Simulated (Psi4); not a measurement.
# B3LYP/6-31G(d) (Cartesian functions) run of C2H4Si (Si(CCH)H3)

What is the energy change on altering one bond length of C2H4Si (Si(CCH)H3) at B3LYP/6-31G* (Cartesian functions)? 

The results are computed with Psi4 1.11.

1 further run of the same task is left out (set aside as unsound or not needed).

### Step 1. The system as given

The species is C2H4Si (7 atoms), meant as a singlet with charge 0. As SMILES, `[H][Si]([H])([H])C#C`. The coordinates come from a GFN2-xTB relaxation.

Bond lengths: Si1–C2 1.848 Å, C2–C3 1.202 Å, C3–H4 1.052 Å, Si1–H5 1.465 Å, Si1–H6 1.464 Å, Si1–H7 1.465 Å. Angles: Si1–C2–C3 179.3°, C2–Si1–H5 108.0°, C2–Si1–H6 108.2°, C2–Si1–H7 108.1°, C2–C3–H4 179.9°, H5–Si1–H6 110.8°, H5–Si1–H7 110.8°, H6–Si1–H7 110.8°.

### Step 2. Energy and gradient at B3LYP/6-31G(d) (Cartesian functions)

Contents of c2h4si.xyz:

```xyz
7
C2H4Si
Si    -0.001310     0.003080    -1.091050
C     -0.008950     0.001360     0.757280
C      0.000000    -0.004760     1.959370
H      0.006250    -0.009300     3.011790
H      1.393830     0.007600    -1.537640
H     -0.698780     1.206490    -1.549220
H     -0.691030    -1.204480    -1.550540
```

Contents of c2h4si.py:

```python
import psi4

psi4.set_memory('1600 MB')
psi4.set_num_threads(1)
psi4.set_output_file('psi4.out', False)

with open('c2h4si.xyz') as f:
    atoms = ''.join(f.readlines()[2:])
molecule = psi4.geometry('0 1\n' + atoms + 'symmetry c1\nno_reorient\nno_com')

psi4.set_options({
    'reference': 'rks',
    'puream': False,
    'e_convergence': 1e-09,
    'd_convergence': 1e-08,
    'scf_type': 'pk',
    'dft_radial_points': 99,
    'dft_spherical_points': 590,
})

result, w = psi4.gradient('b3lyp/6-31G*', molecule=molecule, return_wfn=True)
psi4.oeprop(w, 'MULLIKEN_CHARGES', 'WIBERG_LOWDIN_INDICES', 'MAYER_INDICES')
print('gradient / Eh bohr^-1')
print(result.np.round(6))
print(f'energy = {w.energy():.10f} Eh')
```

The run is started by

```sh
python c2h4si.py
```

psi4.out:

```text
Psi4 1.11 release

gradient() will perform analytic gradient computation.

   => Loading Basis Set <=

    Name: 6-31G*
    Role: ORBITAL
    Keyword: BASIS

         ---------------------------------------------------------
                                   SCF
                              RKS Reference
                        1 Threads,   1525 MiB Core
         ---------------------------------------------------------

  ==> Geometry <==

    Molecular point group: c1
    Full point group: C1

    Geometry (in Angstrom), charge = 0, multiplicity = 1:

       Center              X                  Y                   Z               Mass
    ------------   -----------------  -----------------  -----------------  -----------------
         SI          -0.001310000000     0.003080000000    -1.091050000000    27.976926534650
         C           -0.008950000000     0.001360000000     0.757280000000    12.000000000000
         C            0.000000000000    -0.004760000000     1.959370000000    12.000000000000
         H            0.006250000000    -0.009300000000     3.011790000000     1.007825032230
         H            1.393830000000     0.007600000000    -1.537640000000     1.007825032230
         H           -0.698780000000     1.206490000000    -1.549220000000     1.007825032230
         H           -0.691030000000    -1.204480000000    -1.550540000000     1.007825032230

  Running in c1 symmetry.

  Rotational constants: A =      2.87591  B =      0.15971  C =      0.15971 [cm^-1]
  Rotational constants: A =  86217.60807  B =   4788.00724  C =   4787.85963 [MHz]
  Nuclear repulsion =   82.929912490938520

  Charge       = 0
  Multiplicity = 1
  Electrons    = 30
  Nalpha       = 15
  Nbeta        = 15

  ==> Algorithm <==

  SCF Algorithm Type is PK.
  DIIS enabled.
  MOM disabled.
  Fractional occupation disabled.
  Guess Type is SAD.
  Energy threshold   = 1.00e-09
  Density threshold  = 1.00e-08
  Integral threshold = 1.00e-12

  ==> Primary Basis <==

  Basis Set: 6-31G*
    Blend: 6-31G*
    Number of shells: 28
    Number of basis functions: 57
    Number of Cartesian functions: 57
    Spherical Harmonics?: false
    Max angular momentum: 2

  ==> DFT Potential <==

   => LibXC <=

    Version 7.1.2

   => Composite Functional: B3LYP <=

    B3LYP Hyb-GGA Exchange-Correlation Functional

    Deriv               =              1
    GGA                 =           TRUE
    Meta                =          FALSE

    Exchange Hybrid     =           TRUE
    MP2 Hybrid          =          FALSE

   => Exchange Functionals <=

    0.0800   Slater exchange
    0.7200         Becke 88

   => Exact (HF) Exchange <=

    0.2000               HF

   => Correlation Functionals <=

    0.1900   Vosko, Wilk & Nusair (VWN5_RPA)
    0.8100   Lee, Yang & Parr

   => LibXC Density Thresholds  <==

    XC_HYB_GGA_XC_B3LYP:  1.00E-15

   => Molecular Quadrature <=

    Radial Scheme          =       TREUTLER
    Pruning Scheme         =           NONE
    Nuclear Scheme         =       TREUTLER

    Blocking Scheme        =         OCTREE
    BS radius alpha        =              1
    Pruning alpha          =              1
    Radial Points          =             99
    Spherical Points       =            590
    Total Points           =         390392
    Total Blocks           =           2863
    Max Points             =            256
    Max Functions          =             56
    Weights Tolerance      =       1.00E-15

  ==> Integral Setup <==

  Using in-core PK algorithm.
   Calculation information:
      Number of atoms:                   7
      Number of AO shells:              28
      Number of primitives:             73
      Number of atomic orbitals:        57
      Number of basis functions:        57

      Integral cutoff                 1.00e-12
      Number of threads:                 1

  Performing in-core PK
  Using 2734062 doubles for integral storage.
  We computed 77179 shell quartets total.
  Whereas there are 82621 unique shell quartets.

  ==> DiskJK: Disk-Based J/K Matrices <==

    J tasked:                  Yes
    K tasked:                  Yes
    wK tasked:                  No
    Memory [MiB]:              590
    Schwarz Cutoff:          1E-12

  Cached 100.0% of DFT collocation blocks in 0.541 [GiB].

  Minimum eigenvalue in the overlap matrix is 8.5686680371E-04.
  Reciprocal condition number of the overlap matrix is 1.4206048925E-04.
    Using symmetric orthogonalization.

  ==> Pre-Iterations <==

  SCF Guess: Superposition of Atomic Densities via on-the-fly atomic UHF (no occupation information).

   -------------------------
    Irrep   Nso     Nmo
   -------------------------
     A         57      57
   -------------------------
    Total      57      57
   -------------------------

  ==> Iterations <==

                        Total Energy        Delta E     RMS |[F,P]|

   @RKS iter SAD:  -367.38734857141787   -3.67387e+02   0.00000e+00
   @RKS iter   1:  -367.86949393218748   -4.82145e-01   9.28011e-03 ADIIS/DIIS
   @RKS iter   2:  -367.83574002985466    3.37539e-02   1.01786e-02 ADIIS/DIIS
   @RKS iter   3:  -368.02211256619074   -1.86373e-01   3.06705e-03 ADIIS/DIIS
   @RKS iter   4:  -368.03636949625383   -1.42569e-02   9.41173e-04 ADIIS/DIIS
   @RKS iter   5:  -368.03789898590566   -1.52949e-03   1.46678e-04 ADIIS/DIIS
   @RKS iter   6:  -368.03794717297626   -4.81871e-05   1.90512e-05 DIIS
   @RKS iter   7:  -368.03794793950374   -7.66527e-07   2.58346e-06 DIIS
   @RKS iter   8:  -368.03794795210888   -1.26051e-08   2.69630e-07 DIIS
   @RKS iter   9:  -368.03794795224832   -1.39437e-10   1.71915e-08 DIIS
   @RKS iter  10:  -368.03794795224900   -6.82121e-13   2.01548e-09 DIIS
  Energy and wave function converged.

  ==> Post-Iterations <==

   Electrons on quadrature grid:
      Ntotal   =   30.0000000159 ; deviation = 1.592e-08

    Orbital Energies [Eh]
    ---------------------

    Doubly Occupied:

       1A    -66.139957     2A    -10.190496     3A    -10.174747
       4A     -5.292386     5A     -3.651242     6A     -3.650282
       7A     -3.650281     8A     -0.743242     9A     -0.582079
      10A     -0.527251    11A     -0.397413    12A     -0.367231
      13A     -0.367202    14A     -0.280909    15A     -0.280864

    Virtual:

      16A      0.014503    17A      0.014544    18A      0.036669
      19A      0.115051    20A      0.115143    21A      0.121165
      22A      0.135501    23A      0.200412    24A      0.233900
      25A      0.233918    26A      0.276529    27A      0.464924
      28A      0.532952    29A      0.533130    30A      0.591215
      31A      0.591403    32A      0.667424    33A      0.667465
      34A      0.672918    35A      0.766910    36A      0.781757
      37A      0.781806    38A      0.920526    39A      1.037716
      40A      1.048363    41A      1.151940    42A      1.152333
      43A      1.268053    44A      1.532620    45A      1.550021
      46A      1.550024    47A      1.566652    48A      1.567625
      49A      1.946368    50A      1.946389    51A      2.426983
      52A      2.522526    53A      2.522641    54A      2.908210
      55A      3.218112    56A      4.181876    57A      4.339720

    Final Occupation by Irrep:
              A
    DOCC [    15 ]
    NA   [    15 ]
    NB   [    15 ]

  @RKS Final Energy:  -368.03794795224900

   => Energetics <=

    Nuclear Repulsion Energy =             82.9299124909385199
    One-Electron Energy =                -670.1770629702090218
    Two-Electron Energy =                 246.0095192861544149
    DFT Exchange-Correlation Energy =     -26.8003167591328939
    Empirical Dispersion Energy =           0.0000000000000000
    VV10 Nonlocal Energy =                  0.0000000000000000
    Total Energy =                       -368.0379479522490556

Computation Completed

Properties will be evaluated at   0.000000,   0.000000,   0.000000 [a0]

Properties computed using the SCF density matrix

 Multipole Moments:

 ------------------------------------------------------------------------------------
     Multipole            Electronic (a.u.)      Nuclear  (a.u.)        Total (a.u.)
 ------------------------------------------------------------------------------------

 L = 1.  Multiply by 2.5417464519 to convert [e a0] to [Debye]
 Dipole X            :          0.1205485           -0.1167284            0.0038201
 Dipole Y            :         -0.0449320            0.0435204           -0.0014116
 Dipole Z            :          1.2059156           -1.1346105            0.0713051
 Magnitude           :                                                    0.0714213

 ------------------------------------------------------------------------------------

	total time  =          6 seconds =       0.10 minutes

         ------------------------------------------------------------
                                   SCF GRAD
         ------------------------------------------------------------

  ==> Geometry <==

    Molecular point group: c1
    Full point group: C1

    Geometry (in Angstrom), charge = 0, multiplicity = 1:

       Center              X                  Y                   Z               Mass
    ------------   -----------------  -----------------  -----------------  -----------------
         SI          -0.001310000000     0.003080000000    -1.091050000000    27.976926534650
         C           -0.008950000000     0.001360000000     0.757280000000    12.000000000000
         C            0.000000000000    -0.004760000000     1.959370000000    12.000000000000
         H            0.006250000000    -0.009300000000     3.011790000000     1.007825032230
         H            1.393830000000     0.007600000000    -1.537640000000     1.007825032230
         H           -0.698780000000     1.206490000000    -1.549220000000     1.007825032230
         H           -0.691030000000    -1.204480000000    -1.550540000000     1.007825032230

  Nuclear repulsion =   82.929912490938520

  ==> Basis Set <==

  Basis Set: 6-31G*
    Blend: 6-31G*
    Number of shells: 28
    Number of basis functions: 57
    Number of Cartesian functions: 57
    Spherical Harmonics?: false
    Max angular momentum: 2

  ==> DirectJKGrad: Integral-Direct SCF Gradients <==

    Gradient:                    1
    J tasked:                  Yes
    K tasked:                  Yes
    wK tasked:                  No
    Integrals threads:           1
    Schwarz Cutoff:          1E-12

  ==> DFT Potential <==

   => LibXC <=

    Version 7.1.2

   => Composite Functional: B3LYP <=

    B3LYP Hyb-GGA Exchange-Correlation Functional

    Deriv               =              1
    GGA                 =           TRUE
    Meta                =          FALSE

    Exchange Hybrid     =           TRUE
    MP2 Hybrid          =          FALSE

   => Exchange Functionals <=

    0.0800   Slater exchange
    0.7200         Becke 88

   => Exact (HF) Exchange <=

    0.2000               HF

   => Correlation Functionals <=

    0.1900   Vosko, Wilk & Nusair (VWN5_RPA)
    0.8100   Lee, Yang & Parr

   => LibXC Density Thresholds  <==

    XC_HYB_GGA_XC_B3LYP:  1.00E-15

   => Molecular Quadrature <=

    Radial Scheme          =       TREUTLER
    Pruning Scheme         =           NONE
    Nuclear Scheme         =       TREUTLER

    Blocking Scheme        =         OCTREE
    BS radius alpha        =              1
    Pruning alpha          =              1
    Radial Points          =             99
    Spherical Points       =            590
    Total Points           =         390392
    Total Blocks           =           2863
    Max Points             =            256
    Max Functions          =             56
    Weights Tolerance      =       1.00E-15

  -Total Gradient:
     Atom            X                  Y                   Z
    ------   -----------------  -----------------  -----------------
       1        0.000060291437     0.000033180535    -0.020605759415
       2       -0.000134361200    -0.000010006652     0.031000391618
       3        0.000016285608     0.000015089914    -0.012098227185
       4       -0.000012571997     0.000037983963    -0.012515825788
       5       -0.006274930934    -0.000035565385     0.004715997770
       6        0.003199066175    -0.005562026834     0.004756523349
       7        0.003146558051     0.005520802684     0.004746265588

	total time  =          2 seconds =       0.03 minutes

Properties will be evaluated at   0.000000,   0.000000,   0.000000 [a0]
OEProp: No title given, name of density matrix used for the following properties is 'SCF density'
  Mulliken Charges: (a.u.)
   Center  Symbol    Alpha    Beta     Spin     Total
       1    SI     6.86098  6.86098  0.00000  0.27803
       2     C     3.07311  3.07311  0.00000 -0.14622
       3     C     3.07281  3.07281  0.00000 -0.14562
       4     H     0.40678  0.40678  0.00000  0.18643
       5     H     0.52876  0.52876  0.00000 -0.05753
       6     H     0.52878  0.52878  0.00000 -0.05755
       7     H     0.52878  0.52878  0.00000 -0.05755

   Total alpha = 15.00000, Total beta = 15.00000, Total charge =  0.00000

  Mayer Bond Indices:

  Irrep: 1 Size: 7 x 7

                 1                   2                   3                   4                   5

    1     0.00000000000000     1.02678111214567     0.04366007388510     0.00258503476397     0.93828757587919
    2     1.02678111214567     0.00000000000000     2.64162358135021     0.00906277546850     0.00172177499785
    3     0.04366007388510     2.64162358135021     0.00000000000000     0.92317746367253     0.01657961234127
    4     0.00258503476397     0.00906277546850     0.92317746367253     0.00000000000000     0.00009109161337
    5     0.93828757587919     0.00172177499785     0.01657961234127     0.00009109161337     0.00000000000000
    6     0.93845526336392     0.00150765874861     0.01649717669403     0.00011351587878     0.00618907974890
    7     0.93837775000404     0.00159548443113     0.01652803879211     0.00010519511315     0.00618567187566

                 6                   7

    1     0.93845526336392     0.93837775000404
    2     0.00150765874861     0.00159548443113
    3     0.01649717669403     0.01652803879211
    4     0.00011351587878     0.00010519511315
    5     0.00618907974890     0.00618567187566
    6     0.00000000000000     0.00618760756956
    7     0.00618760756956     0.00000000000000

  Atomic Valences:

 #  #
 Irrep: 1
      1:    3.888146810041887
      2:    3.682292387141975
      3:    3.658065946735251
      4:    0.935135076510299
      5:    0.969054806456238
      6:    0.968950302003802
      7:    0.968979747785651

  Wiberg Bond Indices using Orthogonal Lowdin Orbitals:

  Irrep: 1 Size: 7 x 7

                 1                   2                   3                   4                   5

    1     0.00000000000000     1.01501929208549     0.10524875179339     0.01171422947445     0.95812860208945
    2     1.01501929208549     0.00000000000000     3.01551080171289     0.05394428986522     0.01218711253940
    3     0.10524875179339     3.01551080171289     0.00000000000000     0.90616783917772     0.02112498054724
    4     0.01171422947445     0.05394428986522     0.90616783917772     0.00000000000000     0.00009787228566
    5     0.95812860208945     0.01218711253940     0.02112498054724     0.00009787228566     0.00000000000000
    6     0.95681051111623     0.01231468454567     0.02114436972943     0.00010539961050     0.00960651081799
    7     0.95679051897434     0.01228285163867     0.02121297251377     0.00010253901378     0.00959281878630

                 6                   7

    1     0.95681051111623     0.95679051897434
    2     0.01231468454567     0.01228285163867
    3     0.02114436972943     0.02121297251377
    4     0.00010539961050     0.00010253901378
    5     0.00960651081799     0.00959281878630
    6     0.00000000000000     0.01069019295196
    7     0.01069019295196     0.00000000000000

  Atomic Valences:

 #  #
 Irrep: 1
      1:    4.003711905533346
      2:    4.121259032387343
      3:    4.090409715474451
      4:    0.972132169427326
      5:    1.010737897066039
      6:    1.010671668771773
      7:    1.010671893878818
```

On the terminal:

```text
Memory set to   1.490 GiB by Python driver.
  Threads set to 1 by Python driver.
gradient / Eh bohr^-1
[[ 6.0000e-05  3.3000e-05 -2.0606e-02]
 [-1.3400e-04 -1.0000e-05  3.1000e-02]
 [ 1.6000e-05  1.5000e-05 -1.2098e-02]
 [-1.3000e-05  3.8000e-05 -1.2516e-02]
 [-6.2750e-03 -3.6000e-05  4.7160e-03]
 [ 3.1990e-03 -5.5620e-03  4.7570e-03]
 [ 3.1470e-03  5.5210e-03  4.7460e-03]]
energy = -368.0379479522 Eh
```

Wall time 8.4 s (1 thread of Intel Xeon 6975P-C (Granite Rapids), shared host); peak memory 0.81 GiB.

[end of part 1 of 2]
